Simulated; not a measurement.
Born–Oppenheimer molecular dynamics of C2H5ClNOP (11 atoms, charge 0, multiplicity 1). It starts at the highest image of a converged band. Of that band: Neighbouring images differ by up to 1.4 eV, so the band resolves the path poorly. A vibrational analysis at the climbing image gives one clearly imaginary mode, 1170i cm⁻¹: a first-order saddle point.

Theory: RKS PBE-D4/def2-SVP.

```yaml
ensemble: NVE (velocity Verlet)
time_step: 0.5 fs
steps_asked: 200
starting_velocities_drawn_for: 300 K
seed: 8729
```

Frames 1 fs apart, positions in Å, forces in eV/Å.

Velocities at 50.0 fs (Å/ps):

```
O -5.52 -1.35 -0.42
P 1.59 -1.05 -2.42
N 5.02 1.01 2.43
C 8.94 7.46 11.20
C 1.62 3.62 5.55
Cl -1.25 -3.60 -2.91
H 17.55 19.66 -7.55
H -104.69 11.60 -40.67
H -26.37 -5.69 -10.60
H 15.68 -7.12 -7.08
H -15.30 15.85 15.62
```

```xyz
11
Properties=species:S:1:pos:R:3:forces:R:3 time_fs=50.0 energy_less_start_eV=-0.757 T=949
O 1.160 -2.735 -0.212 0.60 -1.48 -0.29
P 0.341 -2.080 1.027 0.49 1.03 0.84
N 0.217 -0.565 0.215 -2.30 1.61 -1.05
C -0.452 0.478 0.584 -0.16 -1.04 0.41
C -0.545 1.661 -0.277 0.31 1.69 -0.38
Cl -1.654 1.702 -1.752 0.18 -0.53 0.44
H 1.383 -2.003 -0.816 0.13 0.30 -0.26
H 1.229 -1.022 1.584 0.88 -1.41 1.09
H -0.906 0.587 1.622 -0.09 -0.25 -0.69
H -0.912 2.508 0.332 0.08 0.13 -0.05
H 0.460 1.923 -0.673 -0.12 -0.05 -0.06
11
Properties=species:S:1:pos:R:3:forces:R:3 time_fs=51.0 energy_less_start_eV=-0.552 T=774
O 1.155 -2.737 -0.212 1.07 -0.65 -1.06
P 0.342 -2.081 1.025 -0.47 0.20 0.52
N 0.222 -0.563 0.217 -2.46 1.88 -1.10
C -0.443 0.485 0.595 -0.22 -1.08 -0.07
C -0.543 1.666 -0.271 0.18 1.09 -0.47
Cl -1.655 1.699 -1.754 0.24 -0.51 0.54
H 1.400 -1.984 -0.824 -0.17 -0.56 0.44
H 1.130 -1.016 1.549 1.82 -0.72 1.68
H -0.932 0.580 1.609 -0.09 -0.25 -0.46
H -0.897 2.502 0.325 -0.25 0.61 0.29
H 0.445 1.938 -0.658 0.35 0.00 -0.31
11
Properties=species:S:1:pos:R:3:forces:R:3 time_fs=52.0 energy_less_start_eV=-0.288 T=549
O 1.150 -2.739 -0.213 1.44 -0.10 -1.53
P 0.344 -2.082 1.023 -1.38 -0.72 0.15
N 0.224 -0.560 0.218 -2.49 1.98 -1.12
C -0.435 0.491 0.606 -0.30 -1.01 -0.60
C -0.541 1.671 -0.266 0.05 0.59 -0.49
Cl -1.657 1.695 -1.757 0.31 -0.49 0.64
H 1.417 -1.969 -0.827 -0.38 -1.11 0.86
H 1.048 -1.018 1.530 2.65 0.10 2.25
H -0.960 0.571 1.591 -0.13 -0.24 -0.17
H -0.883 2.502 0.321 -0.51 0.96 0.55
H 0.433 1.954 -0.646 0.75 0.04 -0.52
11
Properties=species:S:1:pos:R:3:forces:R:3 time_fs=53.0 energy_less_start_eV=-0.114 T=401
O 1.146 -2.741 -0.216 1.63 0.11 -1.65
P 0.345 -2.083 1.020 -1.97 -1.30 -0.12
N 0.225 -0.556 0.219 -2.38 1.93 -1.08
C -0.426 0.496 0.617 -0.41 -0.88 -1.08
C -0.539 1.677 -0.262 0.00 0.45 -0.42
Cl -1.658 1.691 -1.760 0.37 -0.48 0.74
H 1.429 -1.964 -0.823 -0.45 -1.26 0.94
H 0.991 -1.018 1.533 3.10 0.64 2.58
H -0.989 0.559 1.571 -0.18 -0.22 0.11
H -0.875 2.510 0.322 -0.61 0.99 0.58
H 0.428 1.970 -0.639 0.90 0.03 -0.62
11
Properties=species:S:1:pos:R:3:forces:R:3 time_fs=54.0 energy_less_start_eV=-0.135 T=418
O 1.143 -2.744 -0.219 1.62 -0.04 -1.41
P 0.345 -2.084 1.018 -2.10 -1.17 -0.09
N 0.224 -0.550 0.219 -2.12 1.73 -0.96
C -0.418 0.501 0.627 -0.62 -0.73 -1.44
C -0.537 1.683 -0.257 0.07 0.72 -0.26
Cl -1.659 1.687 -1.762 0.43 -0.46 0.85
H 1.438 -1.972 -0.810 -0.35 -1.02 0.69
H 0.964 -1.013 1.560 3.05 0.53 2.51
H -1.020 0.545 1.552 -0.17 -0.19 0.29
H -0.872 2.529 0.328 -0.54 0.67 0.38
H 0.432 1.986 -0.637 0.73 -0.05 -0.56
11
Properties=species:S:1:pos:R:3:forces:R:3 time_fs=55.0 energy_less_start_eV=-0.299 T=557
O 1.141 -2.746 -0.223 1.39 -0.53 -0.85
P 0.345 -2.086 1.016 -1.86 -0.40 0.23
N 0.222 -0.543 0.218 -1.73 1.41 -0.78
C -0.410 0.505 0.636 -0.94 -0.56 -1.61
C -0.535 1.689 -0.253 0.26 1.26 -0.09
Cl -1.659 1.683 -1.764 0.48 -0.45 0.95
H 1.443 -1.988 -0.791 -0.07 -0.38 0.13
H 0.965 -1.003 1.611 2.57 -0.16 2.03
H -1.052 0.530 1.536 -0.07 -0.14 0.33
H -0.874 2.553 0.338 -0.36 0.16 0.05
H 0.442 2.002 -0.641 0.33 -0.20 -0.38
11
Properties=species:S:1:pos:R:3:forces:R:3 time_fs=56.0 energy_less_start_eV=-0.467 T=700
O 1.140 -2.748 -0.227 0.98 -1.25 -0.10
P 0.344 -2.088 1.014 -1.45 0.57 0.70
N 0.218 -0.536 0.217 -1.26 1.00 -0.58
C -0.404 0.509 0.643 -1.38 -0.40 -1.60
C -0.533 1.697 -0.249 0.47 1.78 0.02
Cl -1.660 1.678 -1.766 0.54 -0.44 1.04
H 1.448 -2.009 -0.771 0.33 0.51 -0.59
H 0.991 -0.995 1.682 1.91 -1.02 1.31
H -1.085 0.513 1.523 0.13 -0.06 0.24
H -0.879 2.579 0.349 -0.15 -0.35 -0.28
H 0.455 2.016 -0.649 -0.13 -0.34 -0.16
11
Properties=species:S:1:pos:R:3:forces:R:3 time_fs=57.0 energy_less_start_eV=-0.574 T=793
O 1.140 -2.752 -0.232 0.58 -1.80 0.52
P 0.343 -2.090 1.012 -1.02 1.38 1.12
N 0.214 -0.527 0.215 -0.74 0.53 -0.40
C -0.398 0.512 0.649 -1.87 -0.23 -1.48
C -0.531 1.706 -0.245 0.62 2.11 0.04
Cl -1.661 1.674 -1.767 0.59 -0.42 1.13
H 1.455 -2.024 -0.756 0.68 1.22 -1.14
H 1.035 -0.997 1.764 1.25 -1.67 0.57
H -1.116 0.496 1.512 0.38 0.03 0.10
H -0.886 2.601 0.357 0.02 -0.70 -0.51
H 0.468 2.027 -0.658 -0.50 -0.44 0.04
11
Properties=species:S:1:pos:R:3:forces:R:3 time_fs=58.0 energy_less_start_eV=-0.657 T=865
O 1.140 -2.756 -0.236 0.46 -1.65 0.64
P 0.342 -2.091 1.011 -0.64 1.90 1.40
N 0.209 -0.519 0.213 -0.21 0.03 -0.26
C -0.394 0.515 0.654 -2.33 -0.05 -1.34
C -0.528 1.716 -0.241 0.66 2.15 0.01
Cl -1.661 1.669 -1.769 0.64 -0.40 1.21
H 1.469 -2.029 -0.751 0.71 1.22 -1.13
H 1.092 -1.014 1.853 0.67 -2.02 -0.10
H -1.144 0.478 1.503 0.62 0.12 -0.02
H -0.893 2.617 0.360 0.13 -0.85 -0.60
H 0.475 2.034 -0.667 -0.69 -0.47 0.18
11
Properties=species:S:1:pos:R:3:forces:R:3 time_fs=59.0 energy_less_start_eV=-0.738 T=935
O 1.140 -2.761 -0.239 0.65 -0.82 0.25
P 0.340 -2.092 1.010 -0.33 2.14 1.52
N 0.204 -0.510 0.210 0.31 -0.45 -0.13
C -0.391 0.518 0.658 -2.68 0.16 -1.22
C -0.524 1.729 -0.237 0.58 1.86 -0.08
Cl -1.661 1.665 -1.770 0.68 -0.37 1.28
H 1.490 -2.022 -0.758 0.37 0.52 -0.60
H 1.154 -1.050 1.940 0.18 -2.09 -0.64
H -1.166 0.463 1.493 0.78 0.22 -0.07
H -0.899 2.625 0.357 0.15 -0.77 -0.55
H 0.477 2.036 -0.674 -0.69 -0.42 0.24
11
Properties=species:S:1:pos:R:3:forces:R:3 time_fs=60.0 energy_less_start_eV=-0.792 T=981
O 1.141 -2.767 -0.243 0.95 0.19 -0.24
P 0.338 -2.092 1.009 -0.06 2.17 1.50
N 0.200 -0.501 0.208 0.77 -0.88 -0.02
C -0.391 0.521 0.661 -2.86 0.38 -1.17
C -0.520 1.743 -0.233 0.38 1.27 -0.20
Cl -1.661 1.660 -1.770 0.71 -0.33 1.33
H 1.514 -2.010 -0.769 -0.10 -0.36 0.07
H 1.219 -1.107 2.022 -0.22 -1.97 -1.08
H -1.180 0.449 1.482 0.82 0.31 -0.03
H -0.903 2.626 0.349 0.09 -0.47 -0.36
H 0.471 2.034 -0.679 -0.48 -0.31 0.20
11
Properties=species:S:1:pos:R:3:forces:R:3 time_fs=61.0 energy_less_start_eV=-0.808 T=994
O 1.142 -2.773 -0.247 1.15 0.95 -0.55
P 0.336 -2.091 1.009 0.17 2.05 1.40
N 0.195 -0.493 0.206 1.16 -1.19 0.08
C -0.393 0.525 0.663 -2.86 0.56 -1.23
C -0.516 1.758 -0.229 0.08 0.45 -0.34
Cl -1.661 1.655 -1.770 0.73 -0.29 1.36
H 1.537 -2.002 -0.781 -0.47 -1.01 0.57
H 1.281 -1.182 2.092 -0.55 -1.75 -1.41
H -1.187 0.438 1.471 0.75 0.38 0.10
H -0.907 2.622 0.338 -0.05 0.00 -0.06
H 0.462 2.029 -0.682 -0.11 -0.14 0.09
```

Of the whole run (100 fs, mean temperature of the second half 859 K): The conserved energy stayed within 0.32 meV per atom of its start (net change 0.12 meV per atom), so the integration is sound. The kinetic energy rose, since the run started high on the potential surface and went downhill. A run of 0.1 ps of so small a system gives no equilibrium averages. The orbitals stay closed-shell, which can raise the energy where a bond breaks towards radicals; this wasn't checked here.

Run time: 4.7 min on 2 threads of Intel(R) Xeon(R) Platinum 8488C (Sapphire Rapids), with other jobs on the host, peak memory 0.17 GiB.
